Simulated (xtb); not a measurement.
F, doublet (a state made from the parent by changing its charge; the spin is typed, not shown lowest); GFN2-xTB in xtb.

xtb was given this input:
```
$ xtb mol.xyz --gfn 2 --chrg 0 --uhf 1 --json

# file mol.xyz
1

F      0.00000000     0.00000000     0.00000000
```

Problem. What does xtb print? Leave out banner, timings and long lists.

Solution. 
```
   ID    Z sym.   atoms
    1    9 F      1

           -------------------------------------------------
          |                Calculation Setup                |
           -------------------------------------------------

           -------------------------------------------------
          |                 G F N 2 - x T B                 |
           -------------------------------------------------

          ...................................................
          :                      SETUP                      :
          :.................................................:
          :  # basis functions                   4          :
          :  # atomic orbitals                   4          :
          :  # shells                            2          :
          :  # electrons                         7          :
          :  max. iterations                   250          :
          :  Hamiltonian                  GFN2-xTB          :
          :  restarted?                      false          :
          :  GBSA solvation                  false          :
          :  PC potential                    false          :
          :  electronic temp.          300.0000000     K    :
          :  accuracy                    1.0000000          :
          :  -> integral cutoff          0.2500000E+02      :
          :  -> integral neglect         0.1000000E-07      :
          :  -> SCF convergence          0.1000000E-05 Eh   :
          :  -> wf. convergence          0.1000000E-03 e    :
          :  Broyden damping             0.4000000          :
          :  net charge                          0          :
          :  unpaired electrons                  1          :
          ...................................................

 iter      E             dE          RMSdq      gap      omega  full diag
   1     -4.6193400 -0.461934E+01  0.706E-14    0.00       0.0  T
   2     -4.6193400  0.000000E+00  0.565E-14    0.00       0.0  T
   3     -4.6193400  0.000000E+00  0.435E-14    0.00       0.0  T

   *** convergence criteria satisfied after 3 iterations ***

         :::::::::::::::::::::::::::::::::::::::::::::::::::::
         ::                     SUMMARY                     ::
         :::::::::::::::::::::::::::::::::::::::::::::::::::::
         :: total energy              -4.619339964238 Eh    ::
         :: gradient norm              0.000000000000 Eh/a0 ::
         :: HOMO-LUMO gap              0.000000000000 eV    ::
         ::.................................................::
         :: SCC energy                -4.619339964238 Eh    ::
         :: -> isotropic ES            0.000000000000 Eh    ::
         :: -> anisotropic ES          0.000000000000 Eh    ::
         :: -> anisotropic XC          0.000000000000 Eh    ::
         :: -> dispersion              0.000000000000 Eh    ::
         :: repulsion energy           0.000000000000 Eh    ::
         :: add. restraining           0.000000000000 Eh    ::
         :: total charge               0.000000000000 e     ::
         :::::::::::::::::::::::::::::::::::::::::::::::::::::

           -------------------------------------------------
          |                Property Printout                |
           -------------------------------------------------

    * Orbital Energies and Occupations

         #    Occupation            Energy/Eh            Energy/eV
      -------------------------------------------------------------
         1        2.0000           -0.8620722             -23.4582
         2        1.6667           -0.5786763             -15.7466
         3        1.6667           -0.5786763             -15.7466
         4        1.6667           -0.5786763             -15.7466 (HOMO)
      -------------------------------------------------------------
                  HL-Gap            0.5786763 Eh           15.7466 eV
             Fermi-level           -0.2890089 Eh           -7.8643 eV

     #   Z          covCN         q      C6AA      α(0)
     1   9 F        0.000     0.000     9.733     3.634

 Mol. C6AA /au·bohr⁶  :          9.732616
 Mol. C8AA /au·bohr⁸  :        166.537232
 Mol. α(0) /au        :          3.633595

Wiberg/Mayer (AO) data.
largest (>0.10) Wiberg bond orders for each atom

 ---------------------------------------------------------------------------
     #   Z sym  total        # sym  WBO       # sym  WBO       # sym  WBO
 ---------------------------------------------------------------------------
     1   9 F    0.000
 ---------------------------------------------------------------------------

molecular dipole:
                 x           y           z       tot (Debye)
 q only:        0.000       0.000       0.000
   full:        0.000       0.000       0.000       0.000
molecular quadrupole (traceless):
                xx          xy          yy          xz          yz          zz
 q only:        0.000       0.000       0.000       0.000       0.000       0.000
  q+dip:        0.000       0.000       0.000       0.000       0.000       0.000
   full:        0.000       0.000       0.000       0.000       0.000       0.000

           -------------------------------------------------
          | TOTAL ENERGY               -4.619339964238 Eh   |
          | GRADIENT NORM               0.000000000000 Eh/α |
          | HOMO-LUMO GAP              15.746583000000 eV   |
           -------------------------------------------------

normal termination of xtb
```
